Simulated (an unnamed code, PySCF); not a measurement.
Stretching the B1–H2 bond in BH3 (SMILES B) (multiplicity 1 held, fragments rigid). Energies count from the point at 1.189 Å.
Geometry at that point (charge 0, multiplicity 1):
```xyz
4

B      0.0000     0.0000     0.0000
H     -0.1273     1.1826    -0.0014
H     -0.9604    -0.7015    -0.0150
H      1.0877    -0.4811     0.0164
```

R- and RO- levels are restricted; in cc, def2 and unpolarised 6-31G sets they are followed outwards from rest. Unrestricted levels (U-) break spin symmetry where that is lower. Active spaces are followed from a long bond inwards. Curves can end on different states.

Frozen-core correlation. Rows in 6-31G* carry no dispersion term and start afresh at each structure (6-31G* with six Cartesian d functions). MP2/6-31G* freezes PySCF's default core.

Programs: unnamed code (Gaussian basis) for Hartree–Fock, density functionals and correlated methods; PySCF for 6-31G* rows. Each number belongs to the level named beside it.

Energies in kJ/mol.

```csv
R (Å),U-PBE/cc-pVTZ,R-MP2/6-31G*,R-CCSDT(Q)/cc-pVTZ,"FIC-MRCISD+Q on CASSCF(2,2)/cc-pVTZ"
0.952,105,110,103,102
1.070,23,22,21,21
1.189,0,0,0,0
1.308,11,14,13,13
1.427,40,48,45,45
1.606,100,115,107,107
1.784,165,188,173,174
2.081,266,303,274,274
2.379,351,400,350,351
2.736,412,490,409,409
3.211,440,567,445,445
3.806,448,601,457,458
```

Doubts at one or more of the structures used: a spin-contaminated determinant (U-PBE/cc-pVTZ); a restricted determinant that unrestricted orbitals would lower (R-MP2/6-31G*, R-CCSDT(Q)/cc-pVTZ); other coupled-cluster roots lie near (R-CCSDT(Q)/cc-pVTZ); T1 above 0.05 (R-CCSDT(Q)/cc-pVTZ).

The unnamed code is an electronic-structure program.
